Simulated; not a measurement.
Born–Oppenheimer molecular dynamics of C₄H₇FS (13 atoms, charge 0, multiplicity 1). It starts at the highest image of a converged band. Of that band: Neighbouring images differ by up to 1.9 eV, so the band resolves the path poorly. A vibrational analysis at the climbing image gives one clearly imaginary mode, 1216i cm⁻¹, and a faint second one (15i cm⁻¹) that may be numerical noise or a soft torsion: probably a first-order saddle point.

All numbers below come from an electronic-structure code, RKS PBE-D4/def2-SVP.

```
ensemble                      : NVE (velocity Verlet)
time step                     : 0.5 fs
steps asked                   : 200
starting velocities drawn for : 300 K
seed                          : 12238
```

Frames 1 fs apart, positions in Å.

Velocities at 60.0 fs (Å/ps):

```
C 2.66 -0.49 4.16
C -2.07 2.50 -15.20
C -4.18 -1.98 -2.85
C -6.24 2.33 33.36
F 17.73 0.30 -5.44
S -4.97 -5.10 -2.13
H -1.41 -4.03 11.65
H -7.79 6.03 1.29
H 6.34 27.28 -8.99
H -8.37 0.13 19.48
H -16.87 24.01 -15.30
H -51.74 12.53 -84.78
H 20.73 62.39 14.92
```

```xyz
13
Properties=species:S:1:pos:R:3 time_fs=60.0 energy_less_start_eV=-1.807 T=1572
C -0.969 -1.714 0.883
C -0.009 -0.797 0.704
C 0.437 -0.450 -0.756
C -0.015 0.937 -1.126
F -1.399 1.066 -0.948
S 0.572 2.423 -0.085
H -1.567 -2.116 0.058
H -1.249 -2.054 1.912
H 0.540 -0.231 1.505
H 1.557 -0.336 -0.800
H 0.194 -1.291 -1.473
H 0.379 1.593 -2.464
H -0.270 2.349 1.038
13
Properties=species:S:1:pos:R:3 time_fs=61.0 energy_less_start_eV=-1.567 T=1403
C -0.966 -1.715 0.888
C -0.011 -0.794 0.688
C 0.434 -0.452 -0.759
C -0.022 0.941 -1.093
F -1.381 1.067 -0.953
S 0.567 2.418 -0.087
H -1.568 -2.121 0.068
H -1.256 -2.046 1.911
H 0.544 -0.206 1.494
H 1.547 -0.338 -0.780
H 0.175 -1.264 -1.487
H 0.323 1.595 -2.533
H -0.248 2.409 1.049
13
Properties=species:S:1:pos:R:3 time_fs=62.0 energy_less_start_eV=-1.428 T=1305
C -0.964 -1.715 0.893
C -0.012 -0.791 0.672
C 0.431 -0.454 -0.760
C -0.029 0.947 -1.063
F -1.364 1.066 -0.960
S 0.563 2.413 -0.089
H -1.567 -2.129 0.076
H -1.264 -2.037 1.907
H 0.542 -0.191 1.477
H 1.536 -0.343 -0.760
H 0.155 -1.230 -1.500
H 0.262 1.576 -2.569
H -0.223 2.464 1.053
13
Properties=species:S:1:pos:R:3 time_fs=63.0 energy_less_start_eV=-1.365 T=1260
C -0.961 -1.715 0.899
C -0.012 -0.788 0.655
C 0.428 -0.455 -0.761
C -0.037 0.956 -1.034
F -1.347 1.065 -0.966
S 0.558 2.408 -0.091
H -1.565 -2.139 0.081
H -1.271 -2.026 1.903
H 0.534 -0.183 1.453
H 1.526 -0.352 -0.740
H 0.131 -1.195 -1.514
H 0.199 1.539 -2.573
H -0.199 2.512 1.052
13
Properties=species:S:1:pos:R:3 time_fs=64.0 energy_less_start_eV=-1.357 T=1254
C -0.959 -1.715 0.906
C -0.012 -0.785 0.638
C 0.427 -0.455 -0.761
C -0.045 0.967 -1.009
F -1.331 1.064 -0.972
S 0.554 2.403 -0.093
H -1.560 -2.151 0.085
H -1.278 -2.014 1.902
H 0.520 -0.184 1.425
H 1.519 -0.365 -0.723
H 0.105 -1.159 -1.529
H 0.138 1.487 -2.546
H -0.176 2.553 1.048
13
Properties=species:S:1:pos:R:3 time_fs=65.0 energy_less_start_eV=-1.398 T=1283
C -0.957 -1.714 0.912
C -0.013 -0.783 0.622
C 0.426 -0.454 -0.760
C -0.052 0.979 -0.987
F -1.318 1.063 -0.978
S 0.551 2.398 -0.095
H -1.552 -2.165 0.089
H -1.284 -2.001 1.906
H 0.504 -0.191 1.393
H 1.517 -0.380 -0.709
H 0.076 -1.125 -1.549
H 0.082 1.421 -2.486
H -0.158 2.586 1.044
13
Properties=species:S:1:pos:R:3 time_fs=66.0 energy_less_start_eV=-1.494 T=1351
C -0.954 -1.712 0.917
C -0.014 -0.782 0.607
C 0.425 -0.452 -0.759
C -0.057 0.992 -0.968
F -1.307 1.061 -0.984
S 0.549 2.394 -0.097
H -1.541 -2.179 0.093
H -1.291 -1.986 1.916
H 0.487 -0.199 1.365
H 1.520 -0.399 -0.699
H 0.046 -1.093 -1.571
H 0.035 1.345 -2.394
H -0.146 2.610 1.041
13
Properties=species:S:1:pos:R:3 time_fs=67.0 energy_less_start_eV=-1.642 T=1454
C -0.952 -1.710 0.921
C -0.016 -0.782 0.591
C 0.424 -0.449 -0.756
C -0.059 1.005 -0.954
F -1.300 1.059 -0.989
S 0.547 2.390 -0.099
H -1.526 -2.195 0.100
H -1.297 -1.971 1.930
H 0.474 -0.204 1.345
H 1.528 -0.419 -0.695
H 0.016 -1.062 -1.593
H 0.001 1.261 -2.271
H -0.140 2.627 1.040
13
Properties=species:S:1:pos:R:3 time_fs=68.0 energy_less_start_eV=-1.792 T=1555
C -0.949 -1.708 0.925
C -0.019 -0.784 0.577
C 0.424 -0.444 -0.754
C -0.058 1.018 -0.944
F -1.297 1.056 -0.994
S 0.546 2.387 -0.101
H -1.508 -2.212 0.108
H -1.301 -1.953 1.947
H 0.466 -0.205 1.334
H 1.537 -0.441 -0.697
H -0.013 -1.031 -1.612
H -0.013 1.176 -2.123
H -0.140 2.635 1.041
13
Properties=species:S:1:pos:R:3 time_fs=69.0 energy_less_start_eV=-1.598 T=1411
C -0.947 -1.706 0.928
C -0.023 -0.788 0.563
C 0.424 -0.439 -0.752
C -0.054 1.030 -0.939
F -1.299 1.054 -0.998
S 0.547 2.385 -0.103
H -1.487 -2.231 0.117
H -1.302 -1.933 1.962
H 0.464 -0.200 1.334
H 1.545 -0.464 -0.706
H -0.037 -0.998 -1.625
H -0.002 1.097 -1.965
H -0.146 2.634 1.043
13
Properties=species:S:1:pos:R:3 time_fs=70.0 energy_less_start_eV=-0.860 T=911
C -0.945 -1.703 0.931
C -0.028 -0.794 0.551
C 0.425 -0.433 -0.750
C -0.047 1.039 -0.933
F -1.306 1.051 -1.001
S 0.548 2.384 -0.105
H -1.466 -2.251 0.129
H -1.300 -1.909 1.974
H 0.465 -0.192 1.340
H 1.551 -0.487 -0.721
H -0.056 -0.965 -1.632
H 0.041 1.031 -1.843
H -0.157 2.624 1.044
13
Properties=species:S:1:pos:R:3 time_fs=71.0 energy_less_start_eV=-1.046 T=1039
C -0.943 -1.700 0.934
C -0.034 -0.801 0.542
C 0.426 -0.427 -0.749
C -0.038 1.047 -0.922
F -1.317 1.047 -1.003
S 0.550 2.384 -0.106
H -1.446 -2.274 0.140
H -1.293 -1.883 1.981
H 0.466 -0.185 1.348
H 1.552 -0.509 -0.743
H -0.070 -0.931 -1.631
H 0.122 0.984 -1.823
H -0.171 2.604 1.044
```

Of the whole run (100 fs, mean temperature of the second half 1395 K): The conserved energy stayed within 2.1 meV per atom of its start (net change 0.11 meV per atom), so there is no drift, though single steps change it by up to 29 meV in the whole system, a sign of fast motions only just resolved. The system heated up, since it started high on the potential surface and ran downhill. A run of 0.1 ps of so small a system gives no equilibrium averages. The orbitals stay closed-shell, which can raise the energy where a bond breaks towards radicals; this wasn't checked here.

The run took 7.2 min on 2 threads of Arm Neoverse V2, with other jobs on the host, peak memory 0.16 GiB.
